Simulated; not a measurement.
We consider solid ammonia, described by rVV10 (PAW).

Numerical settings: plane-wave cutoff 520 eV, 8×8×8 k mesh, Fermi–Dirac smearing 0.01 eV, scalar-relativistic PAW data made under PBE.

Response to compression and expansion:

Shape and atoms are relaxed at each volume.

```csv
V (Å³/atom),P (GPa),direct gap at Γ (eV)
7.328,0.44,4.297
7.480,0.20,4.239
7.633,0.00,4.186
7.785,-0.21,4.135
7.938,-0.38,4.090
```

A straight line through the gaps at Γ against ln V gives a volume deformation potential dE_g(Γ)/d ln V of -2.6 eV: the gap at Γ widens under compression.

Note: the bulk modulus comes from volumes at which shape and atoms were relaxed.

The program is a first-principles code.
